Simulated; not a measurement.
We consider Al2CdS4 (I-4, No. 82), described by rVV10 (plane waves, PAW).

Numerical settings: plane-wave cutoff 520 eV, 10×10×10 k mesh, Fermi–Dirac smearing 0.01 eV, scalar-relativistic PAW data made under PBE.

Cell (relaxed at this level):

```xyz
7
Lattice="-2.8002 2.8002 5.1181 2.8002 -2.8002 5.1181 2.8002 2.8002 -5.1181" Properties=species:S:1:pos:R:3 pbc="T T T"
Al     0.0000     0.0000     5.1181
Al     2.8002     0.0000     2.5591
Cd     0.0000     0.0000     0.0000
S      1.2543    -1.2953     6.5144
S      1.5459     4.0955     1.3963
S      1.5049     1.5459    -1.3963
S      1.2953     1.2543     3.7218
```

### Question
Give the computed bulk modulus, band gap, smallest direct gap on the k points sampled and pressure derivative B′ of the bulk modulus.

### Answer

* **bulk modulus**: 42.8 GPa
* **band gap**: 2.61 eV
* **smallest direct gap on the k points sampled**: 2.69 eV
* **pressure derivative B′ of the bulk modulus**: 4.1

Note: the bulk modulus comes from volumes at which shape and atoms were relaxed.

Spin–orbit coupling is not included.
